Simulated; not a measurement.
Input (B3LYP-D3(BJ)/def2-TZVP):

Input:
```yaml
crystal:
  periodic: [false, false, false]
  atoms:
    - {symbol: C, position_ang: [-0.54485347, -0.18957903, -0.22701755]}
    - {symbol: S, position_ang: [-0.40849046, -0.11078193, 1.39034889]}
    - {symbol: S, position_ang: [0.61281051, 0.18187407, -1.30521731]}
basis:
  gaussian:
    orbitals: def2-TZVP
hamiltonian:
  xc: b3lyp
  dispersion: d3bj
magnetization: {spin_polarized: true, initial_magnetization: 2}
phonons: {temperatures: {t_min: 298.15, t_max: 298.15, t_step: 100}}
```

Output:

```
Functional definition: B3LYP
integrals: 0.03 GiB planned
722 factors; their error is unknown
mean field: 0.39 GiB planned
mean field evaluation 1: about -22703.2082 eV, gradient 2.8e1 eV
mean field evaluation 2: about -22692.5498 eV, gradient 5.0e1 eV
mean field evaluation 4: about -22706.9802 eV, gradient 1.2e0 eV
mean field evaluation 8: about -22706.9865 eV, gradient 3.0e-2 eV
mean field evaluation 16: about -22707.0261 eV, gradient 1.7e-4 eV
mean field -22707.02611815 eV, -834.4678184667 hartree, gradient 3.7e-5 eV, S^2 2.007852; 1 other end points of the search recorded, 0 dependent functions left out
the calculation of the forces begins
reference -22707.02631095 eV, -834.4678255521 hartree; 20, 18 occupied and 85, 87 virtual orbitals, 722 factors
these checks for a lower state are left out or cut short: stability, starts, cluster_reference, orbital_swaps, neighbouring_geometries, increment
integrals: 0.03 GiB planned
722 factors; their error is unknown
mean field: 0.39 GiB planned
mean field -22707.02605716 eV, -834.4678162256 hartree, gradient 1.8e-6 eV, S^2 2.007852; 0 other end points of the search recorded, 0 dependent functions left out
the calculation of the forces begins
reference -22707.02624994 eV, -834.4678233101 hartree; 20, 18 occupied and 85, 87 virtual orbitals, 722 factors
these checks for a lower state are left out or cut short: stability, starts, cluster_reference, orbital_swaps, neighbouring_geometries, increment
integrals: 0.03 GiB planned
722 factors; their error is unknown
mean field: 0.39 GiB planned
mean field evaluation 32: about -22706.9859 eV, gradient 1.9e-1 eV
mean field -22707.02606350 eV, -834.4678164585 hartree, gradient 1.7e-6 eV, S^2 2.007852; 0 other end points of the search recorded, 0 dependent functions left out
the calculation of the forces begins
reference -22707.02625633 eV, -834.4678235447 hartree; 20, 18 occupied and 85, 87 virtual orbitals, 722 factors
these checks for a lower state are left out or cut short: stability, starts, cluster_reference, orbital_swaps, neighbouring_geometries, increment
integrals: 0.03 GiB planned
722 factors; their error is unknown
mean field: 0.39 GiB planned
mean field -22707.02610071 eV, -834.4678178261 hartree, gradient 2.8e-6 eV, S^2 2.007852; 0 other end points of the search recorded, 0 dependent functions left out
the calculation of the forces begins
reference -22707.02629352 eV, -834.4678249116 hartree; 20, 18 occupied and 85, 87 virtual orbitals, 722 factors
these checks for a lower state are left out or cut short: stability, starts, cluster_reference, orbital_swaps, neighbouring_geometries, increment
integrals: 0.03 GiB planned
722 factors; their error is unknown
mean field: 0.39 GiB planned
mean field -22707.02612595 eV, -834.4678187535 hartree, gradient 2.8e-6 eV, S^2 2.007852; 0 other end points of the search recorded, 0 dependent functions left out
the calculation of the forces begins
reference -22707.02631875 eV, -834.4678258387 hartree; 20, 18 occupied and 85, 87 virtual orbitals, 722 factors
these checks for a lower state are left out or cut short: stability, starts, cluster_reference, orbital_swaps, neighbouring_geometries, increment
integrals: 0.03 GiB planned
722 factors; their error is unknown
mean field: 0.39 GiB planned
mean field -22707.02604164 eV, -834.4678156551 hartree, gradient 1.6e-6 eV, S^2 2.007851; 0 other end points of the search recorded, 0 dependent functions left out
the calculation of the forces begins
reference -22707.02623441 eV, -834.4678227392 hartree; 20, 18 occupied and 85, 87 virtual orbitals, 722 factors
these checks for a lower state are left out or cut short: stability, starts, cluster_reference, orbital_swaps, neighbouring_geometries, increment
integrals: 0.03 GiB planned
722 factors; their error is unknown
mean field: 0.39 GiB planned
mean field evaluation 64: about -22707.0261 eV, gradient 1.5e-4 eV
mean field -22707.02609718 eV, -834.4678176962 hartree, gradient 1.5e-6 eV, S^2 2.007853; 0 other end points of the search recorded, 0 dependent functions left out
the calculation of the forces begins
reference -22707.02629001 eV, -834.4678247828 hartree; 20, 18 occupied and 85, 87 virtual orbitals, 722 factors
Total energy: -22707.17323110 eV, -834.4732247682 hartree
Atom 0 at    -0.544853    -0.189579    -0.227018 Å, force    -0.001325    -0.000461    -0.000552 eV/Å
Atom 1 at    -0.408490    -0.110782     1.390349 Å, force     0.000176     0.000091     0.001561 eV/Å
Atom 2 at     0.612811     0.181874    -1.305217 Å, force     0.001149     0.000370    -0.001009 eV/Å
Dipole moment:     0.096841     0.033695     0.040350 e Å
Vibrations: 277.76 802.00 1045.21 cm⁻¹, zero-point energy 0.131731 eV
```

This is an excited triplet: at this geometry the singlet lies 1.06 eV lower at RI-MP2/CBS(aug-cc-pV(T+d)Z,aug-cc-pV(Q+d)Z)+[CCSD(T)-MP2]/aug-cc-pV(T+d)Z.
